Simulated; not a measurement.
I need harmonic frequencies at the relaxed geometry of C4H3ClS, SMILES Clc1cccs1. Use the DFT code, driven from Python. Use (for the species named): Hartree-Fock, 6-31G* basis, multiplicity 1.

```yaml
atoms:
  - { symbol: Cl, position_ang: [1.6783, 0.9261, -2.2755] }
  - { symbol: C, position_ang: [0.6019, 0.5046, -0.9902] }
  - { symbol: C, position_ang: [0.7332, -0.5774, -0.1817] }
  - { symbol: C, position_ang: [-0.2054, -0.6398, 0.7983] }
  - { symbol: C, position_ang: [-1.1789, 0.3786, 0.6497] }
  - { symbol: S, position_ang: [-0.7624, 1.4511, -0.6248] }
  - { symbol: H, position_ang: [1.6091, -1.2828, -0.2476] }
  - { symbol: H, position_ang: [-0.3274, -1.4042, 1.5516] }
  - { symbol: H, position_ang: [-2.0599, 0.5973, 1.3032] }
```

The script, `freq_c4h3cls.py`:
```python
# -*- coding: utf-8 -*-
"""Vibrations of C4H3ClS."""

import dft as az
from ase import Atoms
from ase.thermochemistry import IdealGasThermo
import numpy as np

geometry_ang = [
    ("Cl", (1.6783, 0.9261, -2.2755)),
    ("C", (0.6019, 0.5046, -0.9902)),
    ("C", (0.7332, -0.5774, -0.1817)),
    ("C", (-0.2054, -0.6398, 0.7983)),
    ("C", (-1.1789, 0.3786, 0.6497)),
    ("S", (-0.7624, 1.4511, -0.6248)),
    ("H", (1.6091, -1.2828, -0.2476)),
    ("H", (-0.3274, -1.4042, 1.5516)),
    ("H", (-2.0599, 0.5973, 1.3032)),
]
geometry = az.Crystal.molecule()
for symbol, xyz in geometry_ang:
    geometry = geometry.atom(symbol, xyz)

calculation = (
    geometry.calculation()
    .basis(gaussian="6-31G*")
    .functional("hf")
)
symbols = [site.symbol for site in geometry.cartesian_sites]
start = np.array([site.position_ang for site in geometry.cartesian_sites], dtype=float)
def progress(event):
    if event["event"] == "relax_step":
        row = event["data"]
        print(f"step {row['step']:3d}  E = {row['lagrangian_ev']:.6f} eV  max force {row['allowed_force_max_ev_ang']:.4f} eV/A")


report = calculation.relax(force_tolerance=0.003).session().plan().execute(on_event=progress).report
end = np.array(report["positions_ang"])

print("bond        before    after (A)")
for i, j in [(0, 1), (1, 2), (1, 5), (2, 3), (2, 6), (3, 4), (3, 7), (4, 5), (4, 8)]:
    d0, d1 = (np.linalg.norm(xyz[i] - xyz[j]) for xyz in (start, end))
    print(f"{symbols[i]}{i}-{symbols[j]}{j}".ljust(10), f"{d0:8.4f} {d1:8.4f}")

# same settings at the minimum
minimum = az.Crystal.molecule()
for symbol, xyz in zip(symbols, end):
    minimum = minimum.atom(symbol, xyz.tolist())
vibrating = (
    minimum.calculation()
    .basis(gaussian="6-31G*")
    .functional("hf")
    .phonons(temperatures=(298.15, 498.15, 100))
)
vib = vibrating.run().report["vibrations"]
sums = vib["harmonic_sums"]
modes = [m["omega_inv_cm"] for m in sums["modes_at_gamma"] if m["rigid_motion"] == "no"]
print("frequencies (1/cm):", " ".join(f"{w:.0f}" for w in modes))
print("imaginary modes:", sum(w < 0 for w in modes), " zero-point energy:", round(sums["zero_point_energy_ev"], 4), "eV")
# rigid rotor and ideal gas, symmetry number taken as one
gas = IdealGasThermo(vib_energies=[w / 8065.544 for w in modes if w > 0], geometry="linear" if len(modes) == 3 * len(symbols) - 5 else "nonlinear",
                     atoms=Atoms(symbols, positions=end), symmetrynumber=1, spin=0.0)
print(f"H(298 K) - E = {gas.get_enthalpy(298.15, verbose=False):.4f} eV")
print(f"S(298 K, 1 bar) = {96485.33 * gas.get_entropy(298.15, 1e5, verbose=False):.1f} J/(mol K) with symmetry number 1")
```

```console
$ python freq_c4h3cls.py
step   1  E = -27488.115956 eV  max force 5.0737 eV/A
step   2  E = -27488.373817 eV  max force 1.9176 eV/A
step   3  E = -27488.485207 eV  max force 0.7488 eV/A
step   4  E = -27488.498362 eV  max force 0.3813 eV/A
step   5  E = -27488.503730 eV  max force 0.0627 eV/A
step   6  E = -27488.504276 eV  max force 0.0335 eV/A
step   7  E = -27488.504322 eV  max force 0.0095 eV/A
step   8  E = -27488.504337 eV  max force 0.0032 eV/A
step   9  E = -27488.504338 eV  max force 0.0023 eV/A
bond        before    after (A)
Cl0-C1       1.7287   1.7211
C1-C2        1.3571   1.3420
C1-S5        1.7002   1.7295
C2-C3        1.3584   1.4373
C2-H6        1.1266   1.0724
C3-C4        1.4167   1.3435
C3-H7        1.0801   1.0732
C4-S5        1.7170   1.7281
C4-H8        1.1185   1.0708
frequencies (1/cm): 233 282 469 516 607 702 799 802 914 968 1049 1108 1131 1218 1376 1507 1616 1754 3402 3422 3445
imaginary modes: 0  zero-point energy: 1.6936 eV
H(298 K) - E = 1.8519 eV
S(298 K, 1 bar) = 310.4 J/(mol K) with symmetry number 1
```

Total energies depend on the basis set; only differences at equal settings carry meaning. The frequencies are harmonic and unscaled, in a modest basis. The result belongs to the one conformer reached from this start, and soft torsions count as harmonic oscillators. The entropy takes a symmetry number of 1; a symmetric molecule's is lower by R ln(sigma). Run time: 2.8 min on 1 thread of Arm Neoverse V2, with other jobs on the host, peak memory 0.35 GiB.

(A comment or docstring line of the script was reworded after the run, the code is as it ran; lines on the test bed's own set-up are left out of the output.)
